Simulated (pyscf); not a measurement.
# Four-centre exchange: `[CH3][GaH][CH3]` + `[OH2]` -> `[CH3][Ga]([CH3])[OH]` + `[H][H]`

Gas phase, singlet surface, charge 0. Bonds broken: Ga2–H7, O11–H12. Bonds formed: Ga2–O11, H7–H12. Optimised with ωB97X-D3(BJ)/def2-SVP in PySCF.

Transition state (Å):

```xyz
13

C     -2.0711     1.6111     0.4843
Ga    -0.5368     0.3914     0.3931
C     -0.2022    -1.2025    -0.6870
H     -3.0037     1.0541     0.6685
H     -1.9539     2.3532     1.2891
H     -2.1929     2.1534    -0.4681
H      0.0072     0.0118     2.1461
H     -0.2643    -0.9653    -1.7616
H      0.8026    -1.5992    -0.4785
H     -0.9403    -1.9921    -0.4745
O      1.1735     1.3184     0.7754
H      0.6962     0.6417     1.7742
H      1.1159     2.2682     0.9418
```

One imaginary mode, 1258i cm⁻¹; descent along it reached the two sides named, in the forms told below.

```tsv
bond	change	reactant side (Å)	saddle	product side
Ga2–H7	breaks	1.590	1.874	2.7
O11–H12	breaks	0.967	1.297	2.9
Ga2–O11	forms	2.212	1.983	1.801
H7–H12	forms	2.7	1.005	0.761
```

Electronic energies relative to the separated reactants (eV):

| level | barrier | reaction energy | reverse barrier |
|---|---|---|---|
| ωB97X-D3(BJ)/def2-TZVP | 0.33 | -0.64 | 0.97 |
| PBE/def2-TZVP | 0.19 | -0.62 | 0.81 |
| r²SCAN/def2-TZVP | 0.15 | -0.69 | 0.84 |
| B3LYP-D3(BJ)/def2-TZVP | 0.33 | -0.64 | 0.97 |
| PBE0-D3(BJ)/def2-TZVP | 0.26 | -0.57 | 0.83 |
| M06-2X/def2-TZVP | 0.22 | -0.79 | 1.01 |
| ωB97M-D3(BJ)/def2-TZVP | 0.39 | -0.58 | 0.97 |
| HF/def2-TZVP | 0.97 | -0.48 | 1.46 |

With ωB97M-D3(BJ)/def2-TZVP energies and thermal terms (ideal gas, 1 atm, RRHO with modes under 100 cm⁻¹ raised to 100, one conformer, R ln 2 for rigid chiral ones), in eV:

```tsv
T (K)	ΔH‡	ΔG‡	ΔH	ΔG
298	0.33	0.80	-0.67	-0.58
600	0.33	1.28	-0.63	-0.50
900	0.36	1.74	-0.59	-0.45
1200	0.39	2.20	-0.56	-0.41
```

On the reactant side the descent ends in an adduct with a Ga–O contact, 0.60 eV under the separated species and 0.93 eV under the saddle at ωB97X-D3(BJ)/def2-TZVP. What is counted as formed (Ga–O) is already present as a longer contact in the reactant adduct; forming that adduct is a step of its own. At the saddle there is also a short Ga–H contact that neither side keeps. One saddle was located; it need not be the lowest between these sides. Elements up to Kr have no core potential and no relativistic terms here.
